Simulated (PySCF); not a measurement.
# S2F2 (SMILES FSSF) at 6 levels

Wanted: a comparison of 6 runs (HF/STO-3G, BHLYP/6-311+G**, BLYP/6-311+G**, M06-2X/6-311+G**, PBE0/6-311+G**, SVWN5/6-311+G**) of S2F2. The job is set up through a Python script.

The calculation is run with PySCF 2.14.0.

4 further runs of the same task are left out: 4 set aside as unsound or not needed.

### Step 1. The structure to begin with

S2F2 has 4 atoms, charge 0, and is taken as a singlet. As SMILES, `FSSF`. The coordinates come from a GFN2-xTB relaxation.

Bond lengths: F1–S2 1.695 Å, S2–S3 1.921 Å, S3–F4 1.694 Å. Angles: F1–S2–S3 106.1°, S2–S3–F4 105.9°.

### Step 2. A single-point energy at HF/STO-3G (run 1)

input.py

```python
# Difluorodisulfane
from pyscf import gto, scf

mol = gto.M(
    atom='''
F     -3.415378    -0.418933    -1.186483
S     -0.867668     1.522155    -1.178547
S      1.994757    -0.573589    -0.411582
F      2.288269    -0.529615     2.776612
''',
    max_memory=1860,
    basis='sto-3g',
    spin=0,
    unit='bohr',
    verbose=3,
)

hf = scf.RHF(mol)
hf.conv_tol = 1e-10
hf.kernel()
if not hf.converged:
    hf = hf.newton().run(hf.mo_coeff, hf.mo_occ)

e_tot = hf.e_tot
print('E(%s) = %.9f' % ('HF', e_tot))
```

On the command line:

```
$ OMP_NUM_THREADS=1 python input.py
```

Standard output:

```text
converged SCF energy = -982.339225026904
E(HF) = -982.339225027
```

Wall time 0.52 s (1 thread of Arm Neoverse V2, shared host); peak memory 0.1 GiB.

### Step 3. The energy at BHLYP/6-311+G(d,p) (run 2)

calc.py

```python
from pyscf import gto, dft

mol = gto.M(
    atom='''
F     -3.415378    -0.418933    -1.186483
S     -0.867668     1.522155    -1.178547
S      1.994757    -0.573589    -0.411582
F      2.288269    -0.529615     2.776612
''',
    verbose=3,
    unit='bohr',
    max_memory=1860,
    charge=0,
    basis='6-311+g**',
)

mf = dft.RKS(mol)
mf.xc = 'bhandhlyp'
mf.grids.level = 5
mf.conv_tol = 1e-10
mf.kernel()
if not mf.converged:
    mf = mf.newton().run(mf.mo_coeff, mf.mo_occ)

etot = mf.e_tot
print('E = %.10f Eh' % etot)
```

On the command line:

```
$ OMP_NUM_THREADS=1 python calc.py
```

Standard output:

```text
converged SCF energy = -996.002731802607
E = -996.0027318026 Eh
```

It took 15 s on 1 thread of Arm Neoverse V2, shared host; peak memory 0.54 GiB.

Runs 3 to 4 aren't shown in full; the table further down has their settings and results.

### Step 4. The energy at PBE0/6-311+G(d,p) (run 5)

start.xyz

```xyz
4

F     -1.807340    -0.221690    -0.627860
S     -0.459150     0.805490    -0.623660
S      1.055580    -0.303530    -0.217800
F      1.210900    -0.280260     1.469320
```

job.py

```python
# Difluorodisulfane
from pyscf import gto, dft

mol = gto.Mole()
mol.atom = 'start.xyz'
mol.max_memory = 1860
mol.verbose = 3
mol.spin = 0
mol.charge = 0
mol.basis = '6-311+g**'
mol.build()

ks = dft.RKS(mol, xc='pbe0')
ks.grids.level = 5
ks.conv_tol = 1e-10
ks.kernel()
if not ks.converged:
    ks = ks.newton().run(ks.mo_coeff, ks.mo_occ)

energy = ks.e_tot
print('Final energy', energy)
```

On the command line:

```
$ OMP_NUM_THREADS=1 python job.py
```

Standard output:

```text
converged SCF energy = -995.629322369534
Final energy -995.6293223695338
```

Run time: 16 s. Hardware: 1 thread of Arm Neoverse V2, shared host; peak memory 0.54 GiB.

### Step 5. A single-point energy at SVWN5/6-311+G(d,p) (run 6)

input.py

```python
from pyscf import gto, dft

molecule = gto.Mole()
molecule.atom = '''
F     -1.807340    -0.221690    -0.627860
S     -0.459150     0.805490    -0.623660
S      1.055580    -0.303530    -0.217800
F      1.210900    -0.280260     1.469320
'''
molecule.basis = '6-311+g**'
molecule.spin = 0
molecule.verbose = 3
molecule.max_memory = 1860
molecule.build()

mf = dft.RKS(molecule, xc='svwn')
mf.conv_tol = 1e-10
mf.grids.level = 5
mf.kernel()
if not mf.converged:
    mf = mf.newton().run(mf.mo_coeff, mf.mo_occ)

energy = mf.e_tot
print('E = %.10f Eh' % energy)
```

On the command line:

```
$ OMP_NUM_THREADS=1 python input.py
```

Standard output:

```text
converged SCF energy = -992.147754654165
E = -992.1477546542 Eh
```

Wall time 9.3 s (1 thread of Arm Neoverse V2, shared host); peak memory 0.37 GiB.

### Step 6. The series

```csv
run,level,integration grid,energy (Eh),dipole moment (D),HOMO energy (eV),LUMO energy (eV),wall time
1,HF/STO-3G,–,-982.339225,0.58,-7.89,8.95,0.52 s
2,BHLYP/6-311+G**,5,-996.002732,2.37,-10.20,-1.44,15 s
3,BLYP/6-311+G**,5,-996.112494,2.10,-7.45,-3.34,15 s
4,M06-2X/6-311+G**,5,-995.989645,2.27,-10.21,-1.48,31 s
5,PBE0/6-311+G**,5,-995.629322,2.17,-8.95,-2.52,16 s
6,SVWN5/6-311+G**,5,-992.147755,2.10,-7.76,-3.69,9.3 s
```

### Step 7. What came out

| quantity | value |
| --- | --- |
| run 6: total energy | -992.14775 Eh |
| run 6: dipole moment | 2.10 D |
| run 6: HOMO energy | -7.76 eV |
| run 6: LUMO energy | -3.69 eV |
| run 6: HOMO–LUMO gap | 4.07 eV |

**Reading.** The dipole moment (its size) runs from 0.58 D (HF/STO-3G) to 2.37 D (BHLYP/6-311+G**). The two ends differ in method and basis. The HOMO–LUMO gap runs from 4.07 eV (SVWN5/6-311+G**) to 16.84 eV (HF/STO-3G). Totals of different functionals can't be ranked against each other. In run 1 the basis is minimal, so the values are rough. All runs together took 86 s, the longest 31 s.
